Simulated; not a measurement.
## Reading a saddle point

A first-order saddle point of C2H6FO (charge -1), singlet, PBE0-D4/def2-TZVPD, with one imaginary mode of 550i cm⁻¹:

```json
{"atom": "F1", "x (Å)": "0.7424", "y (Å)": "2.7136", "z (Å)": "-0.4536"}
{"atom": "C2", "x (Å)": "0.1186", "y (Å)": "1.0772", "z (Å)": "-0.5188"}
{"atom": "O3", "x (Å)": "-0.5876", "y (Å)": "-0.7286", "z (Å)": "-0.6250"}
{"atom": "C4", "x (Å)": "-0.2333", "y (Å)": "-1.3780", "z (Å)": "0.5067"}
{"atom": "H5", "x (Å)": "-0.4708", "y (Å)": "1.2188", "z (Å)": "0.3721"}
{"atom": "H6", "x (Å)": "1.1051", "y (Å)": "0.6506", "z (Å)": "-0.4426"}
{"atom": "H7", "x (Å)": "-0.3265", "y (Å)": "1.2294", "z (Å)": "-1.4858"}
{"atom": "H8", "x (Å)": "-0.5979", "y (Å)": "-2.4277", "z (Å)": "0.5325"}
{"atom": "H9", "x (Å)": "-0.6239", "y (Å)": "-0.9080", "z (Å)": "1.4465"}
{"atom": "H10", "x (Å)": "0.8739", "y (Å)": "-1.4475", "z (Å)": "0.6680"}
```

Computed with an electronic-structure code (basis: def2-TZVPPD and def2-QZVPPD); correlated methods freeze the cores. Extrapolation: Hartree–Fock as exp(−7.88 √X), correlation as X^−2.97.

Problem. Which contacts change along the imaginary mode, and what lies on either side? (Judge from chemistry; the calculation decides.)

Solution. By the calculation: The step is [CH₃F ([CH3][F]) + CH₃O ([CH3][O])]⁻ → [C₂H₆O ([CH3][O][CH3]) + F]⁻, with the molecules in contact on both sides. Shortening one way: C2–O3; lengthening the same way: F1–C2.
```tsv
pair	one side (Å)	saddle (Å)	other side (Å)
C2–O3	2.65	1.94	1.41
F1–C2	1.42	1.75	2.97
```

Problem. Which side is lower, and how far does the saddle lie above each? (Judge from chemistry; the value comes from the calculation.)

Solution. By the calculation: The side with C2–O3 short is lower by 84.5 kJ/mol; the saddle lies 126.0 kJ/mol above it and 41.5 kJ/mol above the other (CCSD(T) at an estimated basis limit (MP2 extrapolated from triple and quadruple zeta, plus CCSD(T) − MP2 in triple zeta); electronic energies).

The T1 diagnostic stays at or below 0.019.

Labels in which every atom is bracketed show which atoms are joined, not bond orders.

For scale, one of the runs: CCSD(T)/def2-TZVPPD, 256 basis functions, launched by `dft run in.yaml --threads 4 --pin off --events-out ev --progress --plain --max-ram 9574MiB`. The run took 2.1 min on 4 CPU threads of a Oxide Virtual Turin-like (shared host), with 6.2 GiB of host memory at its peak.
